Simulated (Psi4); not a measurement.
# NaNH2 (SMILES [NH2][Na]) at B3LYP/def2-TZVP (sweep point 8)

What is the vertical electron affinity of NaNH2 at B3LYP/def2-TZVP (sweep point 8)? 

The calculation is run with Psi4 1.11.

2 further runs of the same task are left out: 2 set aside as unsound or not needed.

## Step 1: The system as given

NaNH2 has 4 atoms, charge 0, and is taken as a singlet. As SMILES, `[NH2][Na]`. The coordinates come from a PBE0-D4/def2-TZVP relaxation.

Bond lengths: N1–Na2 2.077 Å, N1–H3 1.014 Å, N1–H4 1.014 Å. Angles: Na2–N1–H3 126.9°, Na2–N1–H4 126.9°, H3–N1–H4 104.6°.

## Step 2: The energy at B3LYP/def2-TZVP (sweep point 8)

Input file input.inp:

```
memory 1.6 GB

molecule geom {
  0 1
  N     -0.35640235     0.09883268    -0.12509987
  Na     3.09121399    -0.37756728     1.68733646
  H     -1.93602441    -0.96224854     0.10676953
  H     -0.69390743     1.12703266    -1.70755653
  units bohr
  symmetry c1
}

set {
  basis                def2-TZVP
  puream               true
  scf_type             pk
  dft_radial_points    99
  dft_spherical_points 590
}

energy_value = energy("b3lyp")
```

Command:

```bash
psi4 input.inp input.out -n 1
```

input.out (excerpt; [...] marks lines left out):

```text
[...]
  Running in c1 symmetry.
[...]
  Nuclear repulsion =   31.404441875116397
[...]
  Multiplicity = 1
[...]
  Nalpha       = 10
  Nbeta        = 10
[...]
    Number of basis functions: 75
[...]
   @RKS iter   1:  -217.78219154466481   -3.76561e-02   1.41110e-02 DIIS/ADIIS
[...]
   @RKS iter  10:  -218.27002155938061   -2.53129e-08   3.38099e-07 DIIS
[...]
    Orbital Energies [Eh]
    ---------------------
    Doubly Occupied:
       1A    -38.466078     2A    -14.176391     3A     -2.206664
       4A     -1.140096     5A     -1.138988     6A     -1.135807
       7A     -0.701893     8A     -0.354737     9A     -0.233179
      10A     -0.139476
[...]
  @RKS Final Energy:  -218.27002155938061
   => Energetics <=
    Nuclear Repulsion Energy =             31.4044418751163974
    One-Electron Energy =                -367.1420711017836425
    Two-Electron Energy =                 135.3662671764380434
    DFT Exchange-Correlation Energy =     -17.8986595091514005
    Empirical Dispersion Energy =           0.0000000000000000
    VV10 Nonlocal Energy =                  0.0000000000000000
    Total Energy =                       -218.2700215593806092
[...]
 Multipole Moments:
 ------------------------------------------------------------------------------------
     Multipole            Electronic (a.u.)      Nuclear  (a.u.)        Total (a.u.)
 ------------------------------------------------------------------------------------
 L = 1.  Multiply by 2.5417464519 to convert [e a0] to [Debye]
 Dipole X            :          5.7137046           -3.6399827            2.0737218
 Dipole Y            :         -0.6555525            0.3590637           -0.2964888
 Dipole Z            :          3.1580401           -2.0792038            1.0788363
 Magnitude           :                                                    2.3562928
[...]
```

Run time: 9.3 s. Hardware: 1 thread of AMD EPYC 7R43 (Zen 3), shared host; peak memory 0.69 GiB.

## Step 3: The doublet anion at the same level

Input file input.dat:

```
memory 1600 mb

molecule {
  -1 2
  N     -0.35640235     0.09883268    -0.12509987
  Na     3.09121399    -0.37756728     1.68733646
  H     -1.93602441    -0.96224854     0.10676953
  H     -0.69390743     1.12703266    -1.70755653
  units au
  symmetry c1
}

set reference uks
set puream true
set scf_type pk
set dft_radial_points 99
set dft_spherical_points 590
set maxiter 150

energy_value, wavefunction = energy("b3lyp/def2-TZVP", return_wfn=True)
```

Command:

```bash
psi4 input.dat output.dat -n 1
```

output.dat (excerpt; [...] marks lines left out):

```text
[...]
  Running in c1 symmetry.
[...]
  Nuclear repulsion =   31.404441875116397
[...]
  Multiplicity = 2
[...]
  Nalpha       = 11
  Nbeta        = 10
[...]
    Number of basis functions: 75
[...]
   @UKS iter   1:  -217.69410096904170    5.04345e-02   1.47709e-02 ADIIS/DIIS
[...]
   @UKS iter  10:  -218.28314967870989   -1.47968e-07   5.79433e-07 DIIS
[...]
   @S^2 Observed:                7.503592715E-01
[...]
    Orbital Energies [Eh]
    ---------------------
    Alpha Occupied:
       1A    -38.271813     2A    -14.041167     3A     -2.013587
       4A     -0.947215     5A     -0.946220     6A     -0.943330
       7A     -0.570820     8A     -0.224426     9A     -0.095491
      10A     -0.006037    11A      0.039217
    Alpha Virtual:
      12A      0.118060    13A      0.126622    14A      0.131975
      15A      0.172485    16A      0.258569    17A      0.269449
      18A      0.298742    19A      0.307988    20A      0.331415
      21A      0.349987    22A      0.350696    23A      0.370575
      24A      0.397933    25A      0.471352    26A      0.603695
[...]
  @UKS Final Energy:  -218.28314967870989
   => Energetics <=
    Nuclear Repulsion Energy =             31.4044418751163974
    One-Electron Energy =                -370.4164065416848644
    Two-Electron Energy =                 138.7184126468040120
    DFT Exchange-Correlation Energy =     -17.9895976589454349
    Empirical Dispersion Energy =           0.0000000000000000
    VV10 Nonlocal Energy =                  0.0000000000000000
    Total Energy =                       -218.2831496787098899
[...]
 Multipole Moments:
 ------------------------------------------------------------------------------------
     Multipole            Electronic (a.u.)      Nuclear  (a.u.)        Total (a.u.)
 ------------------------------------------------------------------------------------
 L = 1.  Multiply by 2.5417464519 to convert [e a0] to [Debye]
 Dipole X            :          2.2657230           -3.6399827           -1.3742597
 Dipole Y            :         -0.2396035            0.3590637            0.1194602
 Dipole Z            :          1.2755975           -2.0792038           -0.8036063
 Magnitude           :                                                    1.5964472
[...]
```

Run time: 14 s. Hardware: 1 thread of AMD EPYC 7R43 (Zen 3), shared host; peak memory 0.7 GiB.

## Step 4: Summary of results

At B3LYP/def2-TZVP (sweep point 8):

| quantity | value |
| --- | --- |
| singlet NaNH2: total energy | -218.27002 Eh |
| singlet NaNH2: dipole moment | 5.99 D |
| singlet NaNH2: HOMO energy | -3.80 eV |
| singlet NaNH2: LUMO energy | -1.57 eV |
| singlet NaNH2: HOMO–LUMO gap | 2.23 eV |
| doublet anion: total energy | -218.28315 Eh |
| doublet anion: HOMO energy (highest over α and β) | 1.07 eV |
| doublet anion: LUMO energy (lowest over α and β) | 2.43 eV |
| doublet anion: ⟨S²⟩ | 0.750 |
| vertical electron affinity (to the doublet anion) | 0.357 eV |

**Reading.** At fixed nuclei the extra electron is bound by 0.36 eV (8.2 kcal/mol). The basis has no diffuse functions, so the error can be as large as this value. The HOMO (doublet anion) lies at positive energy, 1.07 eV; only total energies tell whether the electron is bound.
